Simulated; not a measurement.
**Molecular dynamics of CHF$_{3}$O**

input.yaml

```yaml
crystal:
  periodic: [false, false, false]
  atoms:
    - { symbol: O, position_ang: [-0.270411, 0.228944, 1.019664] }
    - { symbol: C, position_ang: [0.125725, -0.213854, -0.17059] }
    - { symbol: F, position_ang: [-0.879307, -0.290481, -1.032635] }
    - { symbol: F, position_ang: [0.644588, -1.405922, -0.027261] }
    - { symbol: F, position_ang: [1.035136, 0.580224, -0.719613] }
    - { symbol: H, position_ang: [-0.655732, 1.101079, 0.930435] }
basis:
  gaussian: { orbitals: def2-SVP }
hamiltonian:
  xc: { name: BHLYP }
md:
  timestep: 0.5
  n_steps: 150
  ensemble: nve
  temperature: 700.0
  initial_velocities: maxwell_boltzmann
  seed: 264554
  masses: [{ species: H, mass: 3.016 }]
```

Command:

```bash
$ dft run input.yaml --threads 1 --pin off --max-ram 2048MiB --backend cpu --events-out ev --progress --plain --runs-dir out
```

It starts from a relaxed structure.

Output, in part (one step line in 3, the closing report, with atoms numbered from 0):

```
md step     0: t =     0.00 fs  T =   700.0 K  F+E_penalty+E_count = -11238.09559551 eV  E_kin = 0.361928 eV  conserved = -11237.73366752 eV  (24 SCF iters)
md step     3: t =     1.50 fs  T =   654.7 K  F+E_penalty+E_count = -11238.07204306 eV  E_kin = 0.338529 eV  conserved = -11237.73351393 eV  (31 SCF iters)
md step     6: t =     3.00 fs  T =   553.0 K  F+E_penalty+E_count = -11238.01921479 eV  E_kin = 0.285921 eV  conserved = -11237.73329329 eV  (30 SCF iters)
md step     9: t =     4.50 fs  T =   450.1 K  F+E_penalty+E_count = -11237.96593043 eV  E_kin = 0.232717 eV  conserved = -11237.73321392 eV  (25 SCF iters)
md step    12: t =     6.00 fs  T =   367.4 K  F+E_penalty+E_count = -11237.92323896 eV  E_kin = 0.189951 eV  conserved = -11237.73328836 eV  (25 SCF iters)
md step    15: t =     7.50 fs  T =   288.6 K  F+E_penalty+E_count = -11237.88256961 eV  E_kin = 0.149230 eV  conserved = -11237.73334001 eV  (24 SCF iters)
md step    18: t =     9.00 fs  T =   204.7 K  F+E_penalty+E_count = -11237.83902574 eV  E_kin = 0.105815 eV  conserved = -11237.73321042 eV  (25 SCF iters)
md step    21: t =    10.50 fs  T =   147.1 K  F+E_penalty+E_count = -11237.80916028 eV  E_kin = 0.076065 eV  conserved = -11237.73309510 eV  (24 SCF iters)
md step    24: t =    12.00 fs  T =   141.5 K  F+E_penalty+E_count = -11237.80637614 eV  E_kin = 0.073144 eV  conserved = -11237.73323207 eV  (30 SCF iters)
md step    27: t =    13.50 fs  T =   156.6 K  F+E_penalty+E_count = -11237.81436237 eV  E_kin = 0.080992 eV  conserved = -11237.73337086 eV  (31 SCF iters)
md step    30: t =    15.00 fs  T =   159.2 K  F+E_penalty+E_count = -11237.81562455 eV  E_kin = 0.082336 eV  conserved = -11237.73328863 eV  (30 SCF iters)
md step    33: t =    16.50 fs  T =   166.9 K  F+E_penalty+E_count = -11237.81944542 eV  E_kin = 0.086303 eV  conserved = -11237.73314225 eV  (25 SCF iters)
md step    36: t =    18.00 fs  T =   215.1 K  F+E_penalty+E_count = -11237.84436926 eV  E_kin = 0.111230 eV  conserved = -11237.73313941 eV  (24 SCF iters)
md step    39: t =    19.50 fs  T =   304.2 K  F+E_penalty+E_count = -11237.89061636 eV  E_kin = 0.157304 eV  conserved = -11237.73331207 eV  (30 SCF iters)
md step    42: t =    21.00 fs  T =   391.2 K  F+E_penalty+E_count = -11237.93573503 eV  E_kin = 0.202250 eV  conserved = -11237.73348480 eV  (31 SCF iters)
md step    45: t =    22.50 fs  T =   434.9 K  F+E_penalty+E_count = -11237.95829906 eV  E_kin = 0.224861 eV  conserved = -11237.73343820 eV  (30 SCF iters)
md step    48: t =    24.00 fs  T =   446.3 K  F+E_penalty+E_count = -11237.96405551 eV  E_kin = 0.230765 eV  conserved = -11237.73329077 eV  (30 SCF iters)
md step    51: t =    25.50 fs  T =   458.0 K  F+E_penalty+E_count = -11237.97014547 eV  E_kin = 0.236805 eV  conserved = -11237.73334095 eV  (30 SCF iters)
md step    54: t =    27.00 fs  T =   460.9 K  F+E_penalty+E_count = -11237.97174919 eV  E_kin = 0.238322 eV  conserved = -11237.73342733 eV  (25 SCF iters)
md step    57: t =    28.50 fs  T =   437.1 K  F+E_penalty+E_count = -11237.95930183 eV  E_kin = 0.225976 eV  conserved = -11237.73332632 eV  (30 SCF iters)
md step    60: t =    30.00 fs  T =   409.7 K  F+E_penalty+E_count = -11237.94502456 eV  E_kin = 0.211837 eV  conserved = -11237.73318785 eV  (31 SCF iters)
md step    63: t =    31.50 fs  T =   412.2 K  F+E_penalty+E_count = -11237.94633227 eV  E_kin = 0.213126 eV  conserved = -11237.73320652 eV  (31 SCF iters)
md step    66: t =    33.00 fs  T =   439.3 K  F+E_penalty+E_count = -11237.96049726 eV  E_kin = 0.227123 eV  conserved = -11237.73337434 eV  (30 SCF iters)
md step    69: t =    34.50 fs  T =   448.3 K  F+E_penalty+E_count = -11237.96529295 eV  E_kin = 0.231792 eV  conserved = -11237.73350121 eV  (30 SCF iters)
md step    72: t =    36.00 fs  T =   408.7 K  F+E_penalty+E_count = -11237.94472112 eV  E_kin = 0.211327 eV  conserved = -11237.73339451 eV  (31 SCF iters)
md step    75: t =    37.50 fs  T =   346.0 K  F+E_penalty+E_count = -11237.91210977 eV  E_kin = 0.178918 eV  conserved = -11237.73319222 eV  (30 SCF iters)
md step    78: t =    39.00 fs  T =   307.3 K  F+E_penalty+E_count = -11237.89208838 eV  E_kin = 0.158886 eV  conserved = -11237.73320195 eV  (24 SCF iters)
md step    81: t =    40.50 fs  T =   292.7 K  F+E_penalty+E_count = -11237.88464674 eV  E_kin = 0.151332 eV  conserved = -11237.73331470 eV  (30 SCF iters)
md step    84: t =    42.00 fs  T =   276.9 K  F+E_penalty+E_count = -11237.87644295 eV  E_kin = 0.143157 eV  conserved = -11237.73328629 eV  (24 SCF iters)
md step    87: t =    43.50 fs  T =   264.7 K  F+E_penalty+E_count = -11237.87006849 eV  E_kin = 0.136884 eV  conserved = -11237.73318413 eV  (25 SCF iters)
md step    90: t =    45.00 fs  T =   279.9 K  F+E_penalty+E_count = -11237.87790388 eV  E_kin = 0.144728 eV  conserved = -11237.73317584 eV  (24 SCF iters)
md step    93: t =    46.50 fs  T =   323.7 K  F+E_penalty+E_count = -11237.90068656 eV  E_kin = 0.167387 eV  conserved = -11237.73329999 eV  (30 SCF iters)
md step    96: t =    48.00 fs  T =   364.7 K  F+E_penalty+E_count = -11237.92201730 eV  E_kin = 0.188582 eV  conserved = -11237.73343503 eV  (30 SCF iters)
md step    99: t =    49.50 fs  T =   371.2 K  F+E_penalty+E_count = -11237.92529564 eV  E_kin = 0.191902 eV  conserved = -11237.73339341 eV  (30 SCF iters)
md step   102: t =    51.00 fs  T =   354.8 K  F+E_penalty+E_count = -11237.91666693 eV  E_kin = 0.183436 eV  conserved = -11237.73323055 eV  (24 SCF iters)
md step   105: t =    52.50 fs  T =   353.2 K  F+E_penalty+E_count = -11237.91588507 eV  E_kin = 0.182628 eV  conserved = -11237.73325733 eV  (24 SCF iters)
md step   108: t =    54.00 fs  T =   361.1 K  F+E_penalty+E_count = -11237.92012626 eV  E_kin = 0.186701 eV  conserved = -11237.73342515 eV  (30 SCF iters)
md step   111: t =    55.50 fs  T =   340.5 K  F+E_penalty+E_count = -11237.90950066 eV  E_kin = 0.176071 eV  conserved = -11237.73342929 eV  (30 SCF iters)
md step   114: t =    57.00 fs  T =   289.6 K  F+E_penalty+E_count = -11237.88300783 eV  E_kin = 0.149720 eV  conserved = -11237.73328792 eV  (31 SCF iters)
md step   117: t =    58.50 fs  T =   242.4 K  F+E_penalty+E_count = -11237.85855103 eV  E_kin = 0.125350 eV  conserved = -11237.73320120 eV  (30 SCF iters)
md step   120: t =    60.00 fs  T =   221.9 K  F+E_penalty+E_count = -11237.84797560 eV  E_kin = 0.114731 eV  conserved = -11237.73324473 eV  (31 SCF iters)
md step   123: t =    61.50 fs  T =   219.0 K  F+E_penalty+E_count = -11237.84653544 eV  E_kin = 0.113226 eV  conserved = -11237.73330971 eV  (30 SCF iters)
md step   126: t =    63.00 fs  T =   220.9 K  F+E_penalty+E_count = -11237.84742451 eV  E_kin = 0.114198 eV  conserved = -11237.73322698 eV  (30 SCF iters)
md step   129: t =    64.50 fs  T =   248.7 K  F+E_penalty+E_count = -11237.86169770 eV  E_kin = 0.128604 eV  conserved = -11237.73309362 eV  (24 SCF iters)
md step   132: t =    66.00 fs  T =   331.0 K  F+E_penalty+E_count = -11237.90436506 eV  E_kin = 0.171155 eV  conserved = -11237.73320971 eV  (30 SCF iters)
md step   135: t =    67.50 fs  T =   438.5 K  F+E_penalty+E_count = -11237.96019998 eV  E_kin = 0.226742 eV  conserved = -11237.73345755 eV  (31 SCF iters)
md step   138: t =    69.00 fs  T =   510.9 K  F+E_penalty+E_count = -11237.99764544 eV  E_kin = 0.264133 eV  conserved = -11237.73351267 eV  (30 SCF iters)
md step   141: t =    70.50 fs  T =   530.6 K  F+E_penalty+E_count = -11238.00773648 eV  E_kin = 0.274337 eV  conserved = -11237.73339973 eV  (31 SCF iters)
md step   144: t =    72.00 fs  T =   523.3 K  F+E_penalty+E_count = -11238.00385375 eV  E_kin = 0.270542 eV  conserved = -11237.73331216 eV  (31 SCF iters)
md step   147: t =    73.50 fs  T =   510.6 K  F+E_penalty+E_count = -11237.99732464 eV  E_kin = 0.263988 eV  conserved = -11237.73333692 eV  (25 SCF iters)
md step   150: t =    75.00 fs  T =   487.2 K  F+E_penalty+E_count = -11237.98530951 eV  E_kin = 0.251913 eV  conserved = -11237.73339650 eV  (25 SCF iters)
Total energy: -11237.98539163 eV, -412.9883457624 hartree
Atom 0 at    -0.284664     0.210287     1.033875 Å, force     0.222659     0.780048    -0.761383 eV/Å
Atom 1 at     0.142026    -0.200372    -0.152284 Å, force    -0.183206    -1.634527    -1.045700 eV/Å
Atom 2 at    -0.900947    -0.250646    -1.024565 Å, force     1.036426    -0.170643     0.711610 eV/Å
Atom 3 at     0.667775    -1.426371    -0.022606 Å, force    -0.616096     1.383623    -0.255173 eV/Å
Atom 4 at     1.050056     0.579280    -0.739248 Å, force    -0.410193    -0.265779     0.682141 eV/Å
Atom 5 at    -0.748769     1.030184     0.825674 Å, force    -0.049590    -0.092721     0.668504 eV/Å
Dipole moment:    -0.197217     0.381007     0.116564 e Å
```

The run went to its last step. The conserved energy stayed within 0.096 meV per atom of its start (net change 0.045 meV per atom), so the integration is sound. Over the second half the temperature averaged 0.49 of the 700 K drawn at the start: a run that starts near a minimum puts about half its kinetic energy into the potential. A run of 0.075 ps of so small a system gives no equilibrium averages.

The same pairs are bonded in the first frame and the last. Pairs count as bonded within 1.25 times the sum of covalent radii (0.12 Å more for H–H).

Last frame:

```xyz
6
Properties=species:S:1:pos:R:3
O -0.285 0.210 1.034
C 0.142 -0.200 -0.152
F -0.901 -0.251 -1.025
F 0.668 -1.426 -0.023
F 1.050 0.579 -0.739
H -0.749 1.030 0.826
```

Time of the run: 4.9 min on 1 thread of Arm Neoverse V2 (shared host), peak memory 0.14 GiB.
